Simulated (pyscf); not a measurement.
# Four-centre exchange: Cl–BH–Cl + silane (SiH₄) -> hydrogen chloride (HCl) + H₃Si–BH–Cl

Gas phase, singlet surface, charge 0. Bonds broken: Cl1–B2, Si5–H6. Bonds formed: Cl1–H6, B2–Si5. Optimised with ωB97X-D3(BJ)/def2-SVP in PySCF. MP2 and CC: frozen core, UHF for open shells. ΔMP2 is the change of the MP2 total energy from the triple- to the quadruple-zeta basis.

Transition state (Å):

```xyz
9

Cl     0.8523     0.4828    -1.5988
B      1.2156    -0.5128     0.3164
Cl     2.5645     0.3228     1.1191
H      1.3196    -1.6554    -0.0336
Si    -0.5262    -0.2328     1.4541
H      0.1693     0.3053    -0.3256
H     -0.1381    -1.0606     2.6293
H     -1.7713    -0.7752     0.8381
H     -0.7414     1.1832     1.8628
```

One imaginary mode, 800i cm⁻¹; descent along it reached the two sides named.

```tsv
bond	change	reactant side (Å)	saddle	product side
Cl1–B2	breaks	1.740	2.189	2.9
Si5–H6	breaks	1.492	1.985	3.4
Cl1–H6	forms	3.4	1.456	1.286
B2–Si5	forms	3.7	2.099	2.019
```

Electronic energies relative to the separated reactants (eV):

| level | barrier | reaction energy | reverse barrier |
|---|---|---|---|
| ωB97X-D3(BJ)/def2-TZVP | 1.73 | +1.14 | 0.60 |
| PBE/def2-TZVP | 1.45 | +1.14 | 0.30 |
| r²SCAN/def2-TZVP | 1.57 | +1.21 | 0.36 |
| B3LYP-D3(BJ)/def2-TZVP | 1.75 | +1.18 | 0.57 |
| PBE0-D3(BJ)/def2-TZVP | 1.52 | +1.14 | 0.38 |
| M06-2X/def2-TZVP | 1.82 | +1.21 | 0.61 |
| ωB97M-D3(BJ)/def2-TZVP | 1.83 | +1.21 | 0.62 |
| HF/def2-TZVP | 2.82 | +1.24 | 1.58 |
| MP2/def2-QZVPP | 1.76 | +1.23 | 0.53 |
| CCSD/def2-TZVPP | 2.01 | +1.14 | 0.87 |
| CCSD(T)/def2-TZVPP | 1.86 | +1.15 | 0.72 |
| CCSD(T)/def2-TZVPP + ΔMP2(QZVPP) | 1.82 | +1.13 | 0.69 |

With CCSD(T)/def2-TZVPP + ΔMP2(QZVPP) energies and thermal terms (ideal gas, 1 atm, RRHO with modes under 100 cm⁻¹ raised to 100, one conformer, R ln 2 for chiral ones without a mode under 150 cm⁻¹), in eV:

| T (K) | ΔH‡ | ΔG‡ | ΔH | ΔG |
|---|---|---|---|---|
| 298 | 1.80 | 2.20 | +1.12 | +1.07 |
| 600 | 1.83 | 2.61 | +1.16 | +1.00 |
| 900 | 1.86 | 2.99 | +1.18 | +0.92 |
| 1200 | 1.90 | 3.36 | +1.20 | +0.83 |

The same reactants have a lower exit, to H₃Si–Cl + H₂B–Cl (barrier +0.79 eV at ωB97M-D3(BJ), against +1.83 eV here). One saddle was located; it need not be the lowest between these sides. The CCSD(T) − MP2 part came from the unnamed code, without density fitting, on the same reference.
